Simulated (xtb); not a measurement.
# GFN0-xTB run of AlH (SMILES [AlH])

Aim: the energy change on altering one bond length of AlH at GFN0-xTB, from 2 runs. 

The results are computed with xtb 6.7.1.

9 further runs of the same task are left out: 9 set aside as unsound or not needed.

### Step 1. The structure to begin with

AlH has 2 atoms, charge 0, and is taken as a singlet. SMILES: `[AlH]`. The coordinates come from a PBE0-D4/def2-TZVP relaxation.

Bond lengths: Al1–H2 1.665 Å.

### Step 2. Energy and forces at GFN0-xTB

The input, start.xyz:

```xyz
2
AlH
Al     0.000000     0.000000    -0.025640
H      0.000000     0.000000     1.639110
```

Command:

```bash
$ xtb --grad --gfn 0 -- start.xyz | tee run.log
```

The program printed:

```text
* xtb version 6.7.1
[...]
          :  # basis functions                  12          :
[...]
          :  # electrons                         4          :
[...]
 Zeroth order Hamiltonian       ...        0 min,  0.000 sec ( 14.250%)
[...]
         ::                     SUMMARY                     ::
         :::::::::::::::::::::::::::::::::::::::::::::::::::::
         :: total energy              -1.843166023952 Eh    ::
         :: gradient norm              0.022544103694 Eh/a0 ::
         :: HOMO-LUMO gap              5.434680876683 eV    ::
         ::.................................................::
         :: H0 energy                 -1.824407253470 Eh    ::
         :: repulsion energy           0.002378645158 Eh    ::
         :: electrostat energy        -0.021012138768 Eh    ::
         :: -> Gsolv                   0.000000000000 Eh    ::
         ::    -> Gsasa                0.000000000000 Eh    ::
         ::    -> Gshift               0.000000000000 Eh    ::
         :: dispersion energy         -0.000125276872 Eh    ::
         :: short-range corr.          0.000000000000 Eh    ::
         :: add. restraining           0.000000000000 Eh    ::
         :: total charge              -0.000000000000 e     ::
         :::::::::::::::::::::::::::::::::::::::::::::::::::::
[...]
         2        2.0000           -0.3990685             -10.8592 (HOMO)
         3                         -0.1993477              -5.4245 (LUMO)
[...]
     #   Z          covCN         q      C6AA      α(0)
     1  13 Al       0.834     0.197   422.641    52.164
     2   1 H        0.834    -0.197    10.680     5.125
[...]
     #   Z sym  total        # sym  WBO       # sym  WBO       # sym  WBO
 ---------------------------------------------------------------------------
     1  13 Al   0.857 --     2 H    0.857
     2   1 H    0.857 --     1 Al   0.857
 ---------------------------------------------------------------------------
[...]
          | TOTAL ENERGY               -1.843166023952 Eh   |
          | GRADIENT NORM               0.022544103694 Eh/α |
          | HOMO-LUMO GAP               5.434680876683 eV   |
           -------------------------------------------------
[...]
```

Standard error:

```text
normal termination of xtb
```

Wall time 0.06 s (1 thread of AMD EPYC 7R43 (Zen 3), shared host).

### Step 3. The distorted shape

The input, input.xyz:

```xyz
2
AlH
Al     0.00000000     0.00000000    -0.85799000
H      0.00000000     0.00000000     1.63911000
```

Command:

```bash
$ xtb input.xyz --grad --gfn 0 --json | tee xtb.out
```

The program printed:

```text
* xtb version 6.7.1
[...]
          :  # basis functions                  12          :
[...]
          :  # electrons                         4          :
[...]
 Zeroth order Hamiltonian       ...        0 min,  0.000 sec ( 20.115%)
[...]
         ::                     SUMMARY                     ::
         :::::::::::::::::::::::::::::::::::::::::::::::::::::
         :: total energy              -1.830503829242 Eh    ::
         :: gradient norm              0.043964290215 Eh/a0 ::
         :: HOMO-LUMO gap              6.123532425006 eV    ::
         ::.................................................::
         :: H0 energy                 -1.798829919317 Eh    ::
         :: repulsion energy           0.000002860686 Eh    ::
         :: electrostat energy        -0.031416585820 Eh    ::
         :: -> Gsolv                   0.000000000000 Eh    ::
         ::    -> Gsasa                0.000000000000 Eh    ::
         ::    -> Gshift               0.000000000000 Eh    ::
         :: dispersion energy         -0.000260184792 Eh    ::
         :: short-range corr.          0.000000000000 Eh    ::
         :: add. restraining           0.000000000000 Eh    ::
         :: total charge               0.000000000000 e     ::
         :::::::::::::::::::::::::::::::::::::::::::::::::::::
[...]
         2        2.0000           -0.4226139             -11.4999 (HOMO)
         3                         -0.1975782              -5.3764 (LUMO)
[...]
     #   Z          covCN         q      C6AA      α(0)
     1  13 Al       0.001     0.220   523.688    59.277
     2   1 H        0.001    -0.220    31.048    10.188
[...]
     #   Z sym  total        # sym  WBO       # sym  WBO       # sym  WBO
 ---------------------------------------------------------------------------
     1  13 Al   0.647 --     2 H    0.647
     2   1 H    0.647 --     1 Al   0.647
 ---------------------------------------------------------------------------
[...]
          | TOTAL ENERGY               -1.830503829242 Eh   |
          | GRADIENT NORM               0.043964290215 Eh/α |
          | HOMO-LUMO GAP               6.123532425006 eV   |
           -------------------------------------------------
[...]
```

Standard error:

```text
normal termination of xtb
```

It took 0.053 s on 1 thread of AMD EPYC 7R43 (Zen 3), shared host.

### Step 4. Summary of results

Level: GFN0-xTB.

| quantity | value |
| --- | --- |
| first shape: total energy | -1.84317 Eh |
| first shape: dipole moment | 2.96 D |
| first shape: HOMO energy | -10.86 eV |
| first shape: LUMO energy | -5.42 eV |
| first shape: HOMO–LUMO gap | 5.43 eV |
| first shape: dispersion energy | -0.33 kJ/mol |
| first shape: largest force on an atom | 0.820 eV/Å |
| first shape: mean polarisability (D4 model) | 57.3 bohr³ |
| distorted shape: total energy | -1.83050 Eh |
| distorted shape: dipole moment | 8.37 D |
| distorted shape: HOMO energy | -11.50 eV |
| distorted shape: LUMO energy | -5.38 eV |
| distorted shape: HOMO–LUMO gap | 6.12 eV |
| distorted shape: dispersion energy | -0.68 kJ/mol |
| distorted shape: largest force on an atom | 1.599 eV/Å |
| distorted shape: mean polarisability (D4 model) | 69.5 bohr³ |
| energy change with the Al1–H2 bond stretched from 1.665 to 2.497 Å | 0.345 eV |

In words: With the Al1–H2 bond stretched from 1.665 to 2.497 Å the energy rises by 0.34 eV (7.9 kcal/mol). The first shape isn't relaxed at this level, so the change isn't measured from a minimum. The largest force (first shape) is 0.82 eV/Å: the shape isn't a stationary point for this species at this level.
